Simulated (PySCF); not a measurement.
Gas-phase reaction: 2 AlH(CH3)2 + 2 CH3CHO (ethanal) → 2 Al(CH3)2OH + C4H8 (cis-2-butene)

Method: PySCF energies plus ideal-gas RRHO corrections (1 bar). S°(298 K) at PBE0/def2-TZVP differs from the NASA 1993 table for C4H8 (cis-2-butene) (-6 J/mol/K); whether the harmonic model or the table's entry is off was not settled. † marks an energy on the PBE0/def2-TZVP geometry and frequencies. CCSD(T) freezes the core. All species are closed-shell singlets. B3LYP is the form with VWN-RPA correlation. Methyl groups turn as free rotors in AlH(CH3)2, Al(CH3)2OH. AlH(CH3)2, Al(CH3)2OH: computed as isolated molecules; such fragments, hydroxides, amides, oligomers or adducts are transient or little studied in the gas. CCSD(T) isn't extrapolated to the basis-set limit. The harmonic model lacks anharmonicity and excited electronic states, which grow with temperature; levels with a mode under 35 cm⁻¹ are left out. Internal rotation in CH3CHO (ethanal), C4H8 (cis-2-butene) is treated as a harmonic vibration of one conformer, which makes the entropy rough.

ΔH° and ΔS° at 298 K: B3LYP/def2-TZVP† -382 kJ, -160 J/K; BLYP/def2-TZVP† -360 kJ, -160 J/K; CCSD(T)/def2-SVP† -365 kJ, -160 J/K; M06-2X/def2-TZVP† -436 kJ, -160 J/K.

Q: With the heat capacities included, give log10 K (1 bar) at 500, 600, 1400, 1800, 2000 K from B3LYP/def2-TZVP†, BLYP/def2-TZVP†, CCSD(T)/def2-SVP†, M06-2X/def2-TZVP†.

A: 
| T (K) | B3LYP/def2-TZVP† | BLYP/def2-TZVP† | CCSD(T)/def2-SVP† | M06-2X/def2-TZVP† |
|---|---|---|---|---|
| 500 | 31.6 | 29.3 | 29.8 | 37.2 |
| 600 | 25.0 | 23.0 | 23.5 | 29.7 |
| 1400 | 6.4 | 5.5 | 5.7 | 8.4 |
| 1800 | 3.3 | 2.7 | 2.8 | 4.9 |
| 2000 | 2.3 | 1.7 | 1.8 | 3.7 |
